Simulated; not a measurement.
Geometry (Å), basis def2-TZVP:
```xyz
6

N     -0.70591    -0.20673     0.28593
N      0.69532     0.19902     0.19958
H     -1.21193     0.66910     0.42296
H     -1.01012    -0.57906    -0.66584
H      1.19277    -0.72139     0.34954
H      1.00945     0.56410    -0.65692
```

Output of a run of the program:

```
WARN dft: RAYON_NUM_THREADS=1 ignored (pool sized by the plan → 1); use --threads N
Functional definition: B3LYP
integrals: 0.01 GiB planned
486 factors; their error is unknown
mean field: 0.22 GiB planned
mean field evaluation 1: about -3042.3367 eV, gradient 1.3e1 eV
mean field evaluation 2: about -3042.4472 eV, gradient 1.1e1 eV
mean field evaluation 4: about -3042.9533 eV, gradient 3.2e-1 eV
mean field evaluation 8: about -3042.9490 eV, gradient 2.3e-2 eV
mean field evaluation 16: about -3042.9490 eV, gradient 6.4e-5 eV
mean field -3042.94896943 eV, -111.8263120416 hartree, gradient 6.4e-5 eV, S^2 0.750729; 3 other end points of the search recorded, 0 dependent functions left out
the calculation of the forces begins
reference -3042.94918433 eV, -111.8263199392 hartree; 10, 9 occupied and 76, 77 virtual orbitals, 486 factors
relax step   1: F+E_penalty+E_count = -3043.04023935 eV  Δ(F+E_penalty+E_count) = +0.000e0 eV  max|allowed force component| = 3.271e0 eV/Å  Δτ_max = 0.0000 Å  (50 SCF iters, accepted)
these checks for a lower state are left out or cut short: starts, cluster_reference, orbital_swaps, neighbouring_geometries, increment
integrals: 0.01 GiB planned
486 factors; their error is unknown
mean field: 0.22 GiB planned
mean field -3043.12262546 eV, -111.8326937831 hartree, gradient 6.5e-5 eV, S^2 0.750737; 0 other end points of the search recorded, 0 dependent functions left out
the calculation of the forces begins
reference -3043.12284455 eV, -111.8327018346 hartree; 10, 9 occupied and 76, 77 virtual orbitals, 486 factors
relax step   2: F+E_penalty+E_count = -3043.21419842 eV  Δ(F+E_penalty+E_count) = -1.740e-1 eV  max|allowed force component| = 1.172e0 eV/Å  Δτ_max = 0.0703 Å  (33 SCF iters, accepted)
these checks for a lower state are left out or cut short: starts, cluster_reference, orbital_swaps, neighbouring_geometries, increment
integrals: 0.01 GiB planned
486 factors; their error is unknown
mean field: 0.22 GiB planned
mean field evaluation 32: about -3043.1185 eV, gradient 2.5e0 eV
mean field -3043.15310455 eV, -111.8338138691 hartree, gradient 1.4e-5 eV, S^2 0.750756; 0 other end points of the search recorded, 0 dependent functions left out
the calculation of the forces begins
reference -3043.15332745 eV, -111.8338220605 hartree; 10, 9 occupied and 76, 77 virtual orbitals, 486 factors
relax step   3: F+E_penalty+E_count = -3043.24492286 eV  Δ(F+E_penalty+E_count) = -3.072e-2 eV  max|allowed force component| = 1.827e-1 eV/Å  Δτ_max = 0.0378 Å  (34 SCF iters, accepted)
these checks for a lower state are left out or cut short: starts, cluster_reference, orbital_swaps, neighbouring_geometries, increment
integrals: 0.01 GiB planned
486 factors; their error is unknown
mean field: 0.22 GiB planned
mean field -3043.15463401 eV, -111.8338700755 hartree, gradient 2.3e-5 eV, S^2 0.750755; 0 other end points of the search recorded, 0 dependent functions left out
the calculation of the forces begins
reference -3043.15485881 eV, -111.8338783368 hartree; 10, 9 occupied and 76, 77 virtual orbitals, 486 factors
relax step   4: F+E_penalty+E_count = -3043.24647158 eV  Δ(F+E_penalty+E_count) = -1.549e-3 eV  max|allowed force component| = 9.657e-2 eV/Å  Δτ_max = 0.0227 Å  (32 SCF iters, accepted)
these checks for a lower state are left out or cut short: starts, cluster_reference, orbital_swaps, neighbouring_geometries, increment
integrals: 0.01 GiB planned
486 factors; their error is unknown
mean field: 0.22 GiB planned
mean field -3043.15509456 eV, -111.8338870005 hartree, gradient 1.7e-5 eV, S^2 0.750755; 0 other end points of the search recorded, 0 dependent functions left out
the calculation of the forces begins
reference -3043.15532021 eV, -111.8338952931 hartree; 10, 9 occupied and 76, 77 virtual orbitals, 486 factors
relax step   5: F+E_penalty+E_count = -3043.24695667 eV  Δ(F+E_penalty+E_count) = -4.851e-4 eV  max|allowed force component| = 1.677e-2 eV/Å  Δτ_max = 0.0139 Å  (33 SCF iters, accepted)
these checks for a lower state are left out or cut short: starts, cluster_reference, orbital_swaps, neighbouring_geometries, increment
integrals: 0.01 GiB planned
486 factors; their error is unknown
mean field: 0.22 GiB planned
mean field -3043.15510147 eV, -111.8338872544 hartree, gradient 1.6e-5 eV, S^2 0.750754; 0 other end points of the search recorded, 0 dependent functions left out
the calculation of the forces begins
reference -3043.15532722 eV, -111.8338955505 hartree; 10, 9 occupied and 76, 77 virtual orbitals, 486 factors
relax step   6: F+E_penalty+E_count = -3043.24697417 eV  Δ(F+E_penalty+E_count) = -1.750e-5 eV  max|allowed force component| = 5.926e-3 eV/Å  Δτ_max = 0.0020 Å  (34 SCF iters, accepted)
these checks for a lower state are left out or cut short: starts, cluster_reference, orbital_swaps, neighbouring_geometries, increment
integrals: 0.01 GiB planned
486 factors; their error is unknown
mean field: 0.22 GiB planned
mean field evaluation 64: about -3043.1551 eV, gradient 3.7e-3 eV
mean field -3043.15510724 eV, -111.8338874663 hartree, gradient 1.6e-5 eV, S^2 0.750754; 0 other end points of the search recorded, 0 dependent functions left out
the calculation of the forces begins
reference -3043.15533301 eV, -111.8338957635 hartree; 10, 9 occupied and 76, 77 virtual orbitals, 486 factors
relax step   7: F+E_penalty+E_count = -3043.24697714 eV  Δ(F+E_penalty+E_count) = -2.973e-6 eV  max|allowed force component| = 2.345e-3 eV/Å  Δτ_max = 0.0009 Å  (36 SCF iters, accepted)
these checks for a lower state are left out or cut short: starts, cluster_reference, orbital_swaps, neighbouring_geometries, increment
integrals: 0.01 GiB planned
486 factors; their error is unknown
mean field: 0.22 GiB planned
mean field -3043.15510759 eV, -111.8338874794 hartree, gradient 1.6e-5 eV, S^2 0.750754; 0 other end points of the search recorded, 0 dependent functions left out
the calculation of the forces begins
reference -3043.15533336 eV, -111.8338957762 hartree; 10, 9 occupied and 76, 77 virtual orbitals, 486 factors
relax step   8: F+E_penalty+E_count = -3043.24697737 eV  Δ(F+E_penalty+E_count) = -2.256e-7 eV  max|allowed force component| = 3.209e-4 eV/Å  Δτ_max = 0.0003 Å  (36 SCF iters, accepted)
integrals: 0.01 GiB planned
486 factors; their error is unknown
mean field: 0.22 GiB planned
mean field evaluation 96: about -3043.1551 eV, gradient 2.4e-5 eV
mean field -3043.15510759 eV, -111.8338874794 hartree, gradient 1.6e-5 eV, S^2 0.750754; 3 other end points of the search recorded, 0 dependent functions left out
the calculation of the forces begins
reference -3043.15533336 eV, -111.8338957762 hartree; 10, 9 occupied and 76, 77 virtual orbitals, 486 factors
Total energy: -3043.24720313 eV, -111.8372719281 hartree
Atom 0 at    -0.709439    -0.202802     0.319184 Å, force    -0.000007     0.000180    -0.000318 eV/Å
Atom 1 at     0.710900     0.168180     0.298998 Å, force    -0.000014    -0.000183    -0.000318 eV/Å
Atom 2 at    -1.194818     0.705485     0.334793 Å, force     0.000131    -0.000221    -0.000002 eV/Å
Atom 3 at    -0.933098    -0.575844    -0.635686 Å, force     0.000123     0.000118     0.000321 eV/Å
Atom 4 at     1.196046    -0.739892     0.269647 Å, force    -0.000123     0.000193     0.000033 eV/Å
Atom 5 at     0.899987     0.569912    -0.651697 Å, force    -0.000109    -0.000086     0.000284 eV/Å
Dipole moment:     0.003593    -0.002965     0.198937 e Å
```

Problem. Write an input that produces this run.

Solution. This is not unique; one that fits is 
Input:
```yaml
crystal:
  periodic: [false, false, false]
  atoms:
    - {symbol: N, position_ang: [-0.70590951, -0.20672635, 0.28592849]}
    - {symbol: N, position_ang: [0.69532451, 0.19901847, 0.19957554]}
    - {symbol: H, position_ang: [-1.21193291, 0.66910308, 0.42295808]}
    - {symbol: H, position_ang: [-1.01012026, -0.57905863, -0.66583633]}
    - {symbol: H, position_ang: [1.19276660, -0.72139240, 0.34953616]}
    - {symbol: H, position_ang: [1.00945019, 0.56409555, -0.65692359]}
basis:
  gaussian:
    orbitals: def2-TZVP
hamiltonian:
  xc: b3lyp
  dispersion: d3bj
total_charge: -1
magnetization: {spin_polarized: true, initial_magnetization: 1}
relax: {f_tol: 0.002, max_steps: 150}
```
